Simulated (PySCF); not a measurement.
Molecule: SMILES FC(F)=C(F)Cl, C2ClF3.

Bonds (- single, = double, # triple, : aromatic): F1-C2 1.307 Å, C2-F3 1.305 Å, C2=C4 1.334 Å, C4-F5 1.320 Å, C4-Cl6 1.703 Å.

Spin–spin couplings on one PBE0-D3(BJ)/def2-SVP geometry, PySCF 2.14, gas phase, non-relativistic, equivalent pairs averaged; isotopes 13C, 19F; basis pcJ-1.

Task: How do the couplings (Hz) change with the functional? Times are CPU seconds on shared hosts with different chips, so compare them loosely.

Result: 
```tsv
functional	functions	1J(C4,F5)	1J(F1,C2)	1J(C2,F3)	1J(C2,C4)	2J(F1,F3)	2J(F3,C4)	2J(F1,C4)	core-s
LDA	166	-384.7	-377.3	-366.2	161.5	-64.2	41.5	30.7	7.6
PBE	166	-401.2	-394.5	-384.5	178.5	-56.1	50.7	39.6	12
KT2	166	-419.2	-416.7	-408.0	163.8	-88.9	39.4	31.5	13
B3LYP	166	-379.3	-369.7	-358.4	189.8	-16.5	60.1	46.0	20
PBE0	166	-375.7	-367.5	-356.4	187.3	-9.1	62.2	48.6	14
B97-2	166	-362.2	-357.0	-346.2	182.8	-20.0	53.5	41.0	14
BHandHLYP	166	-355.3	-342.7	-330.8	213.3	24.8	88.6	71.4	18
CAM-B3LYP	166	-366.0	-359.1	-348.8	190.1	-8.6	64.1	49.3	22
``` Left out for a near triplet instability: HF/pcJ-1.

Hardware for the timed runs behind this: one thread of Arm Neoverse V1 or Intel Xeon Platinum 8488C. The machines were shared with other jobs.
